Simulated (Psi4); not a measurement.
# SO2 (sulfur dioxide): SCAN/cc-pV(Q+d)Z (density fitting, sweep point 6), part 2 of 2

Psi4 1.11. Earlier steps stand in the parts before.

**3. The distorted shape at the same level**

Contents of calc.in:

```
memory 1.6 GB

molecule m {
  O     -1.175342     1.315874    -0.494484
  S      0.074938     1.057634     0.158656
  O      0.690220    -1.001060     0.264960
  symmetry c1
}

set {
  basis                cc-pV(Q+d)Z
  reference            rks
  puream               true
  scf_type             df
  dft_radial_points    99
  dft_spherical_points 590
}

E = energy("scan")
```

Run with:

```console
$ psi4 -i calc.in -o calc.out -n 1
```

calc.out:

```text
Psi4 1.11 release

   => Loading Basis Set <=

    Name: CC-PV(Q+D)Z
    Role: ORBITAL
    Keyword: BASIS

         ---------------------------------------------------------
                                   SCF
                              RKS Reference
                        1 Threads,   1525 MiB Core
         ---------------------------------------------------------

  ==> Geometry <==

    Molecular point group: c1
    Full point group: Cs

    Geometry (in Angstrom), charge = 0, multiplicity = 1:

       Center              X                  Y                   Z               Mass
    ------------   -----------------  -----------------  -----------------  -----------------
         O           -1.205490072616     0.711856598866     0.000000000000    15.994914619570
         S            0.204883801943     0.452385271816    -0.000000000000    31.972071174400
         O            0.795949937266    -1.616124889931    -0.000000000000    15.994914619570

  Running in c1 symmetry.

  Rotational constants: A =      1.35855  B =      0.21410  C =      0.18496 [cm^-1]
  Rotational constants: A =  40728.39787  B =   6418.67259  C =   5544.82492 [MHz]
  Nuclear repulsion =   89.750320320772587

  Charge       = 0
  Multiplicity = 1
  Electrons    = 32
  Nalpha       = 16
  Nbeta        = 16

  ==> Algorithm <==

  SCF Algorithm Type is DF.
  DIIS enabled.
  MOM disabled.
  Fractional occupation disabled.
  Guess Type is SAD.
  Energy threshold   = 1.00e-06
  Density threshold  = 1.00e-06
  Integral threshold = 1.00e-12

  ==> Primary Basis <==

  Basis Set: CC-PV(Q+D)Z
    Blend: CC-PV(Q+D)Z
    Number of shells: 48
    Number of basis functions: 174
    Number of Cartesian functions: 220
    Spherical Harmonics?: true
    Max angular momentum: 4

  ==> DFT Potential <==

   => LibXC <=

    Version 7.1.2

   => Composite Functional: SCAN <=

    Deriv               =              1
    GGA                 =           TRUE
    Meta                =           TRUE

    Exchange Hybrid     =          FALSE
    MP2 Hybrid          =          FALSE

   => Exchange Functionals <=

    1.0000   XC_MGGA_X_SCAN

   => Correlation Functionals <=

    1.0000   XC_MGGA_C_SCAN

   => LibXC Density Thresholds  <==

    XC_MGGA_C_SCAN:  1.00E-15
    XC_MGGA_X_SCAN:  1.00E-15

   => Molecular Quadrature <=

    Radial Scheme          =       TREUTLER
    Pruning Scheme         =           NONE
    Nuclear Scheme         =       TREUTLER

    Blocking Scheme        =         OCTREE
    BS radius alpha        =              1
    Pruning alpha          =              1
    Radial Points          =             99
    Spherical Points       =            590
    Total Points           =         168315
    Total Blocks           =           1311
    Max Points             =            256
    Max Functions          =            174
    Weights Tolerance      =       1.00E-15

   => Loading Basis Set <=

    Name: (CC-PV(Q+D)Z AUX)
    Role: JKFIT
    Keyword: DF_BASIS_SCF

  ==> Integral Setup <==

  DFHelper Memory: AOs need 0.086 GiB; user supplied 0.086 GiB.
  SCF_SUBTYPE=INCORE selected. In-core MEM_DF algorithm will be used.
  Using in-core AOs.

  ==> MemDFJK: Density-Fitted J/K Matrices <==

    J tasked:                   Yes
    K tasked:                    No
    wK tasked:                   No
    Memory [MiB]:                87
    Algorithm:                 Core
    Schwarz Cutoff:           1E-12
    Mask sparsity (%):       4.8091
    Fitting Condition:        1E-10

   => Auxiliary Basis Set <=

  Basis Set: (CC-PV(Q+D)Z AUX)
    Blend: CC-PVQZ-JKFIT
    Number of shells: 96
    Number of basis functions: 360
    Number of Cartesian functions: 475
    Spherical Harmonics?: true
    Max angular momentum: 5

  Cached 50.0% of DFT collocation blocks in 0.760 [GiB].

  Minimum eigenvalue in the overlap matrix is 5.6819829273E-04.
  Reciprocal condition number of the overlap matrix is 1.1725614419E-04.
    Using symmetric orthogonalization.

  ==> Pre-Iterations <==

  SCF Guess: Superposition of Atomic Densities via on-the-fly atomic UHF (no occupation information).

   -------------------------
    Irrep   Nso     Nmo
   -------------------------
     A        174     174
   -------------------------
    Total     174     174
   -------------------------

  ==> Iterations <==

                           Total Energy        Delta E     RMS |[F,P]|

   @DF-RKS iter SAD:  -548.03760787434817   -5.48038e+02   0.00000e+00
   @DF-RKS iter   1:  -547.83831054663892    1.99297e-01   6.90916e-03 DIIS/ADIIS
   @DF-RKS iter   2:  -540.11327184816184    7.72504e+00   1.58145e-02 DIIS/ADIIS
   @DF-RKS iter   3:  -547.31496551591920   -7.20169e+00   8.92450e-03 DIIS/ADIIS
   @DF-RKS iter   4:  -547.15670501729903    1.58260e-01   8.78467e-03 DIIS/ADIIS
   @DF-RKS iter   5:  -548.51707249192350   -1.36037e+00   1.34582e-03 DIIS/ADIIS
   @DF-RKS iter   6:  -548.50068367745098    1.63888e-02   1.81487e-03 DIIS/ADIIS
   @DF-RKS iter   7:  -548.48386446771724    1.68192e-02   2.06653e-03 DIIS/ADIIS
   @DF-RKS iter   8:  -548.53526728610677   -5.14028e-02   8.02550e-04 DIIS/ADIIS
   @DF-RKS iter   9:  -548.54333870762957   -8.07142e-03   2.42102e-04 DIIS/ADIIS
   @DF-RKS iter  10:  -548.54409702571002   -7.58318e-04   4.90039e-05 DIIS
   @DF-RKS iter  11:  -548.54412827928695   -3.12536e-05   1.42033e-05 DIIS
   @DF-RKS iter  12:  -548.54413053036421   -2.25108e-06   5.05251e-06 DIIS
   @DF-RKS iter  13:  -548.54413090257901   -3.72215e-07   3.09163e-07 DIIS
  Energy and wave function converged.

  ==> Post-Iterations <==

   Electrons on quadrature grid:
      Ntotal   =   32.0000000344 ; deviation = 3.437e-08

    Orbital Energies [Eh]
    ---------------------

    Doubly Occupied:

       1A    -88.746597     2A    -19.058895     3A    -18.992118
       4A     -8.039386     5A     -5.984313     6A     -5.983972
       7A     -5.982094     8A     -1.116707     9A     -0.857448
      10A     -0.667163    11A     -0.468931    12A     -0.465018
      13A     -0.459956    14A     -0.304798    15A     -0.281834
      16A     -0.256347

    Virtual:

      17A     -0.228194    18A     -0.155813    19A     -0.032926
      20A      0.162823    21A      0.169003    22A      0.171430
      23A      0.192318    24A      0.205774    25A      0.230679
      26A      0.282150    27A      0.323947    28A      0.352352
      29A      0.447429    30A      0.460260    31A      0.487493
      32A      0.523312    33A      0.536136    34A      0.590153
      35A      0.771951    36A      0.822209    37A      0.823658
      38A      0.849839    39A      0.863811    40A      0.891934
      41A      0.901933    42A      0.930141    43A      0.934849
      44A      0.962580    45A      1.031151    46A      1.086715
      47A      1.087962    48A      1.136917    49A      1.138565
      50A      1.176573    51A      1.213073    52A      1.215817
      53A      1.306802    54A      1.322793    55A      1.421670
      56A      1.495060    57A      1.538725    58A      1.589365
      59A      1.656435    60A      1.687597    61A      1.793884
      62A      2.023538    63A      2.337700    64A      2.354430
      65A      2.406956    66A      2.421093    67A      2.489315
      68A      2.551851    69A      2.587352    70A      2.650681
      71A      2.677357    72A      2.735920    73A      2.751138
      74A      2.784931    75A      2.808805    76A      2.856411
      77A      2.877295    78A      2.902827    79A      2.909515
      80A      2.947905    81A      3.085291    82A      3.108673
      83A      3.113508    84A      3.187212    85A      3.218298
      86A      3.224970    87A      3.244573    88A      3.266245
      89A      3.307027    90A      3.341166    91A      3.371322
      92A      3.424862    93A      3.433927    94A      3.555444
      95A      3.556071    96A      3.603018    97A      3.617176
      98A      3.674598    99A      3.794407   100A      3.824545
     101A      3.856893   102A      3.884959   103A      3.888612
     104A      4.009173   105A      4.106279   106A      4.117011
     107A      4.206930   108A      4.301556   109A      4.308607
     110A      4.400127   111A      4.611482   112A      4.647908
     113A      4.702916   114A      4.775393   115A      4.949088
     116A      5.496807   117A      5.617204   118A      7.314286
     119A      8.434497   120A      8.465447   121A      8.512597
     122A      8.569699   123A      8.663466   124A      9.063045
     125A      9.063140   126A      9.080884   127A      9.081460
     128A      9.153232   129A      9.153926   130A      9.156330
     131A      9.158078   132A      9.166027   133A      9.166727
     134A      9.177006   135A      9.208350   136A      9.216163
     137A      9.295106   138A      9.312448   139A      9.628650
     140A      9.635846   141A      9.730946   142A      9.737450
     143A      9.867404   144A     10.019361   145A     10.054452
     146A     10.237270   147A     10.733026   148A     11.104387
     149A     11.106492   150A     11.157261   151A     11.158420
     152A     11.180292   153A     11.187069   154A     11.291112
     155A     11.305959   156A     11.372720   157A     11.380484
     158A     11.455786   159A     11.971103   160A     11.978435
     161A     11.991393   162A     12.077015   163A     12.096890
     164A     12.112281   165A     12.117888   166A     12.271729
     167A     12.282553   168A     12.411262   169A     12.446823
     170A     12.534351   171A     13.292130   172A     18.820056
     173A     39.252104   174A     40.861104

    Final Occupation by Irrep:
              A
    DOCC [    16 ]
    NA   [    16 ]
    NB   [    16 ]

  @DF-RKS Final Energy:  -548.54413090257901

   => Energetics <=

    Nuclear Repulsion Energy =             89.7503203207725875
    One-Electron Energy =                -934.0343171415008783
    Two-Electron Energy =                 338.3291928955188723
    DFT Exchange-Correlation Energy =     -42.5893269773696090
    Empirical Dispersion Energy =           0.0000000000000000
    VV10 Nonlocal Energy =                  0.0000000000000000
    Total Energy =                       -548.5441309025790133

Computation Completed

Properties will be evaluated at   0.000000,   0.000000,   0.000000 [a0]

Properties computed using the SCF density matrix

 Multipole Moments:

 ------------------------------------------------------------------------------------
     Multipole            Electronic (a.u.)      Nuclear  (a.u.)        Total (a.u.)
 ------------------------------------------------------------------------------------

 L = 1.  Multiply by 2.5417464519 to convert [e a0] to [Debye]
 Dipole X            :          0.0496104            0.0034388            0.0530492
 Dipole Y            :          1.2180796            0.0075930            1.2256725
 Dipole Z            :          0.0000000           -0.0000000            0.0000000
 Magnitude           :                                                    1.2268200

 ------------------------------------------------------------------------------------

	total time  =         22 seconds =       0.37 minutes

    Psi4 run time: 0:00:22.09
```

Run time: 23 s. Hardware: 1 thread of Intel Xeon 6975P-C (Granite Rapids), shared host; peak memory 1.2 GiB.

**4. Results**

What follows sums up all 2 parts.

At SCAN/cc-pV(Q+d)Z (density fitting, sweep point 6):

```
                                                         quantity          value
                                        first shape: total energy  -548.71178 Eh
                                       first shape: dipole moment         1.70 D
                                         first shape: HOMO energy       -8.45 eV
                                         first shape: LUMO energy       -4.42 eV
                                       first shape: HOMO–LUMO gap        4.03 eV
                                    distorted shape: total energy  -548.54413 Eh
                                   distorted shape: dipole moment         3.12 D
                                     distorted shape: HOMO energy       -6.98 eV
                                     distorted shape: LUMO energy       -6.21 eV
                                   distorted shape: HOMO–LUMO gap        0.77 eV
energy change with the S2–O3 bond stretched from 1.434 to 2.151 Å       4.562 eV
```

What this shows: With the S2–O3 bond stretched from 1.434 to 2.151 Å the energy rises by 4.56 eV (105 kcal/mol). The first shape isn't relaxed at this level, so the change isn't measured from a minimum. A restricted reference can't describe the breaking bond well at this length.
